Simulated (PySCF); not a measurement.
Scan of AlO⁺, triplet

Starting geometry (PBE0/def2-TZVP stationary point for this spin):

```xyz
2

Al    0.0000    0.0000    0.0000
O     0.0000    0.0000    1.7329
```

From there O2 moves along the line of the two atoms named below, all else staying in place; atoms are numbered as listed. Energies are in eV, counted from the starting geometry at the same level.

Basis 6-31G; PySCF 2.14.0. Only valence electrons are correlated (noble-gas cores frozen). Prefix R: restricted or restricted open-shell reference; prefix U: unrestricted.

The RHF row is the lowest restricted solution found. The determinant for coupled cluster was chosen by trial CCSD, here up to 0.13 eV above the lowest Hartree–Fock solution of its kind, and MP2 stands on that determinant too. A value is left out where its run failed or describes another state than the reference as far as symmetry and spin tell, or, spin-broken singlets apart, can't be checked. The reference follows the lowest state, whose symmetry changes from Σ⁺ or Δ to Π between 1.389 and 1.522, from Π to Σ⁻ or Δ between 2.166 and 2.424.

Full CI is exact within this basis and frozen core; it isn't the basis-set limit. The frozen core follows each run's orbitals, which can shift R against U totals by a few meV.

```tsv
distance Al1-O2 (Å)	full CI	unpaired electrons (full CI)	error RHF	error UHF	error RMP2	error RCCSD(T)	error UCCSD(T)	error RCCSDT
1.389	4.060	2.02	-0.464	-0.364	-0.116	-0.009	-0.013	-0.005
1.522	1.557	2.02	-0.286	-0.205	-0.086	-0.007	-0.010	-0.003
1.733	0.000	2.04	0.000	0.000	0.000	0.000	0.000	0.000
1.920	-0.252	2.06	0.318	0.005	0.111	0.004	0.008	0.003
2.166	-0.190	2.08	–	-0.293	0.487	-0.005	-0.011	-0.002
2.424	-0.296	2.08	-0.586	-0.535	0.273	-0.020	-0.024	-0.007
2.745	-0.443	2.08	-0.613	-0.555	0.266	-0.021	-0.025	-0.007
3.283	-0.457	2.08	-0.642	-0.578	0.259	-0.022	-0.026	-0.007
3.853	-0.413	2.07	-0.660	-0.593	0.254	-0.023	-0.027	-0.007
4.691	-0.349	2.07	-0.680	-0.609	0.247	-0.023	-0.027	-0.007
5.869	-0.308	2.07	-0.690	-0.617	0.243	-0.023	-0.027	-0.007
```

Unpaired electrons are Σ n²(2−n)² over natural occupations. Errors are those of relative energies. In total energy the starting point itself misses full CI by: RHF 3.356, UHF 3.226, RMP2 0.445, RCCSD(T) 0.026, UCCSD(T) 0.029, RCCSDT 0.008 eV.

Spread of the error over the points with a reference, to 5.869 Å (largest less smallest): RCCSDT 0.010, RCCSD(T) 0.027, UCCSD(T) 0.035, RMP2 0.602, UHF 0.622, RHF 1.008 (10 of 11 points) eV.

Going outwards, the relative energy of RHF first misses by more than 0.043 eV (1 kcal/mol) at 1.920 Å.

Going outwards, the relative energy of UHF first misses by more than 0.043 eV (1 kcal/mol) at 2.166 Å.

Going outwards, the relative energy of RMP2 first misses by more than 0.043 eV (1 kcal/mol) at 1.920 Å.

Cost: 142 timed runs behind this (inputs of 2 atoms) took 0.11 to 36 s of wall time each (median 1.7 s), on one thread of Intel Xeon at 2.3 GHz. Among them: CCSD(T)/6-31G (22 runs), 0.17 to 0.5 s each; CCSDT/6-31G (22 runs), 1.9 to 5.3 s each. This isn't a like-for-like benchmark. The hosts were shared with other jobs.
